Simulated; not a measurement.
# Molecular dynamics of CH6Si

Input file:

```yaml
crystal:
  periodic: [false, false, false]
  atoms:
    - { symbol: Si, position_ang: [0.257396, 0.022094, -0.51665] }
    - { symbol: C, position_ang: [1.011857, 0.007196, 1.717978] }
    - { symbol: H, position_ang: [0.016943, -0.127203, 2.146565] }
    - { symbol: H, position_ang: [1.666314, -0.842116, 1.938266] }
    - { symbol: H, position_ang: [1.454744, 0.96563, 2.00589] }
    - { symbol: H, position_ang: [1.586872, 0.109813, 0.234271] }
    - { symbol: H, position_ang: [-0.654993, 1.136058, -0.07924] }
    - { symbol: H, position_ang: [-0.436533, -1.27147, -0.184981] }
basis:
  gaussian: { orbitals: def2-TZVP }
hamiltonian:
  xc: revpbe
  dispersion: d4
md:
  timestep: 0.5
  n_steps: 200
  ensemble: nve
  temperature: 300.0
  initial_velocities: maxwell_boltzmann
  seed: 3282
```

Command:

```bash
$ dft run input.yaml --threads 2 --pin off --max-ram 3072MiB --backend cpu --events-out ev --progress --plain --runs-dir out
```

It starts at the highest image of a converged band, a first-order saddle point between two minima.

Output, in part (step lines, the closing report, with atoms numbered from 0):

```
md step     0: t =     0.00 fs  T =   300.0 K  F+E_penalty+E_count = -9008.73143035 eV  E_kin = 0.232668 eV  conserved = -9008.49876235 eV  (28 SCF iters)
[... lines left out ...]
Total energy: -9008.93240523 eV, -331.0721594186 hartree
Atom 0 at    -0.068276     0.057776    -1.093778 Å, force     0.018177     0.093244    -0.000420 eV/Å
Atom 1 at     1.667539    -0.009587     2.772749 Å, force     2.658403     0.588395     1.037882 eV/Å
Atom 2 at     1.981648     0.019439     1.721824 Å, force     0.226955     0.626508    -0.118432 eV/Å
Atom 3 at     0.947687    -0.796540     2.748756 Å, force    -0.975778    -0.608883     0.709833 eV/Å
Atom 4 at     1.316184     1.000530     3.169951 Å, force     0.237185    -1.301712    -0.560429 eV/Å
Atom 5 at     2.649062    -0.357724     3.380091 Å, force    -2.170259     0.694543    -1.110321 eV/Å
Atom 6 at    -1.484724     0.627222    -0.869760 Å, force     0.032473    -0.014073     0.004908 eV/Å
Atom 7 at    -0.515513    -1.316413    -0.578396 Å, force    -0.027156    -0.078022     0.036980 eV/Å
Dipole moment:    -0.012820    -0.020793     0.007958 e Å
```

The steps, from the saved trajectory:

```
time (fs)  T (K)  potential energy less start (eV)  conserved less start (meV/atom)
        0    300                             0.000                             0.00
        3    204                             0.076                             0.15
        6    237                             0.049                             0.08
        9    358                            -0.044                             0.12
       12    491                            -0.149                            -0.08
       15    599                            -0.232                            -0.03
       18    686                            -0.299                             0.05
       21    627                            -0.253                             0.05
       24    805                            -0.391                             0.08
       27    850                            -0.426                             0.04
       30    951                            -0.506                            -0.13
       33    778                            -0.370                             0.10
       36    882                            -0.452                            -0.09
       39    705                            -0.312                             0.33
       42    990                            -0.536                            -0.17
       45    753                            -0.350                             0.18
       48    939                            -0.498                            -0.28
       51    672                            -0.287                             0.19
       54    827                            -0.409                            -0.05
       57    724                            -0.328                             0.13
       60    746                            -0.347                            -0.15
       63    722                            -0.328                            -0.19
       66    651                            -0.271                             0.13
       69    808                            -0.395                            -0.07
       72    602                            -0.232                             0.24
       75    754                            -0.354                            -0.21
       78    561                            -0.201                             0.18
       81    839                            -0.420                            -0.23
       84    603                            -0.233                             0.21
       87    669                            -0.287                            -0.04
       90    574                            -0.212                             0.11
       93    739                            -0.342                            -0.19
       96    702                            -0.313                            -0.12
       99    606                            -0.236                             0.11
```

The run went to its last step. The conserved energy stayed within 0.37 meV per atom of its start (net change 0.13 meV per atom), so the integration is sound. The kinetic energy rose, since the run started high on the potential surface and went downhill. It ends in pieces (CH4 + H2Si), so much of that is their flight and rotation, not heat. A run of 0.1 ps of so small a system gives no equilibrium averages. The orbitals stay closed-shell, which can raise the energy where a bond breaks towards radicals; this wasn't checked here.

Between its relaxed ends the band would form C2–H6 and break Si1–C2, Si1–H6. These pairs go: C2–H6 1.59 → 1.21 Å, Si1–C2 2.36 → 4.24 Å, Si1–H6 1.53 → 5.25 Å. In the last frame they stand as after the step (other bonds may differ from the relaxed reactants and products). It ends as CH4 + H2Si. Pairs count as bonded within 1.25 times the sum of covalent radii (0.12 Å more for H–H).

Last frame:

```xyz
8
Properties=species:S:1:pos:R:3
Si -0.068 0.058 -1.094
C 1.667 -0.010 2.773
H 1.982 0.019 1.722
H 0.948 -0.796 2.749
H 1.316 1.000 3.170
H 2.649 -0.358 3.380
H -1.485 0.627 -0.870
H -0.515 -1.316 -0.578
```

Run time: 3.3 min on 2 threads of Arm Neoverse V1 (shared host), peak memory 0.14 GiB.
